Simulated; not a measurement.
Reaction (substitution at a C–C bond): `C#CCCC` + H₂S → `C#CCCS` + CH₄

Computed with an electronic-structure code on PBE0-D4/def2-TZVP structures; ΔE is electronic, products minus reactants. CCSD(T)/CBS adds triple-zeta CCSD(T) − MP2 to the extrapolated MP2 energy (def2 sets, frozen cores). This one scheme is used for every species. DFT in def2-TZVPP. B3LYP here is the variant with VWN-RPA as its local correlation; programs differ in this. HSE06 is defined as in plane-wave codes. One conformer a species, not always the lowest.

```
             level  ΔE (kcal/mol)  difference from CCSD(T)/CBS
       LDA (SPW92)            0.2                         -0.1
            PBE-D4           -0.7                         -1.0
           BLYP-D4           -1.1                         -1.4
            B97M-V            0.1                         -0.2
           PBE0-D4            0.0                         -0.3
          B3LYP-D4           -0.3                         -0.6
        r2SCANh-D4           -0.1                         -0.4
          HSE06-D4            0.0                         -0.3
          BHLYP-D4            0.4                          0.1
      CAM-B3LYP-D4            0.6                          0.3
           ωB97X-V            0.4                          0.1
           ωB97M-V            0.3                          0.0
            B2PLYP            0.4                          0.1
          PBE-QIDH            0.4                          0.1
               PBE           -0.1                         -0.4
            revPBE            0.0                         -0.3
              BLYP            0.2                         -0.1
            r2SCAN           -0.1                         -0.4
              PBE0            0.5                          0.2
             B3LYP            0.7                          0.4
           r2SCANh            0.1                         -0.2
           r2SCAN0            0.4                          0.1
             HSE06            0.5                          0.2
             BHLYP            1.4                          1.1
         CAM-B3LYP            1.2                          0.9
           LC-ωPBE            1.0                          0.7
RPA@PBE/def2-TZVPP            1.3                          1.0
      MP2/def2-SVP            1.8                          1.5
     CCSD/def2-SVP            3.1                          2.8
  CCSD(T)/def2-SVP            2.6                          2.3
     HF/def2-TZVPP            2.4                          2.1
    MP2/def2-TZVPP           -0.2                         -0.5
SCS-MP2/def2-TZVPP            0.3                          0.0
   CCSD/def2-TZVPP            1.5                          1.2
     HF/def2-QZVPP            2.5                          2.2
    MP2/def2-QZVPP           -0.5                         -0.8
SCS-MP2/def2-QZVPP            0.1                         -0.2
      HF/CBS(def2)            2.5                          2.2
     MP2/CBS(def2)           -0.8                         -1.1
    CCSD/CBS(def2)            1.0                          0.7
       CCSD(T)/CBS            0.3                            0
```

Largest T1 diagnostic among the species: 0.011.

In def2-TZVPP, CCSD(T) changes the Hartree–Fock value by −1.5 kcal/mol (the triples alone add −0.6 kcal/mol) and MP2 changes it by −2.6 kcal/mol. From BLYP to BHLYP (50 % exact exchange), in def2-TZVPP and without D4, ΔE moves by +1.2 kcal/mol. Leaving LDA and LC-ωPBE aside and taking each functional with its dispersion term where it has one, the values, not all of them listed here, spread over 1.7 kcal/mol, from revPBE-D4 to CAM-B3LYP-D4.

CCSD(T)/CBS has its own doubt, a few kJ/mol and more with outer-core shells, so smaller differences from it don't rank the levels.

Wall times of runs on species here (3 to 13 atoms): revPBE-D4/def2-TZVPP single point (4 runs), 0.15 to 2.1 s each on 2 to 4 threads; PBE0-D4/def2-TZVPP single point (4 runs), 0.25 to 2.7 s each on 2 to 4 threads; LC-wPBE/def2-TZVPP single point (2 runs), 2.4 to 2.5 s each on 4 threads; wB97X-V/def2-TZVPP single point (4 runs), 0.45 to 7 s each on 2 to 4 threads; PBE0-D4/def2-TZVP relaxation (4 runs), 0.6 to 28 s each on 2 to 4 threads; PBE0-D4/def2-TZVP vibrational analysis (4 runs), 1.7 s to 2.6 min each on 2 to 4 threads. The processor was Arm Neoverse V1 (where recorded). Some hosts were shared, and the program was a development build.
